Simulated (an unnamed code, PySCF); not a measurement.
Process, species as SMILES: [Na][Na] → 2 Na atom (the Na-Na bond breaks)

Wanted: bond dissociation energy (enthalpy at 298 K), in kcal/mol. Terms: non-relativistic; spin-orbit terms left out; open shells spin-unrestricted. First-principles rows: single points at B3LYP-D3(BJ) geometries (unnamed code), with unscaled harmonic terms from B3LYP/6-31G* at its own minima.

| species | coefficient | E at B3LYP/STO-3G (unnamed code), Eh | E at M06-2X/def2-TZVPD (PySCF), Eh | H(298 K) - E, kcal/mol |
|---|---|---|---|---|
| [Na][Na] | -1 | -320.22010 | -324.52300 | 2.70 |
| Na atom | +2 | -160.08286 | -162.24528 | 1.48 |

 1 Eh = 627.5095 kcal/mol.

Task: Work the quantity out at each level.

Result: 
- B3LYP/STO-3G: the sum of coefficient times E is 0.05438 Eh, or 34.12 kcal/mol; the thermal terms add 0.26. Result: 34.4 kcal/mol.
- M06-2X/def2-TZVPD: the sum of coefficient times E is 0.03244 Eh, or 20.36 kcal/mol; the thermal terms add 0.26. Result: 20.6 kcal/mol.
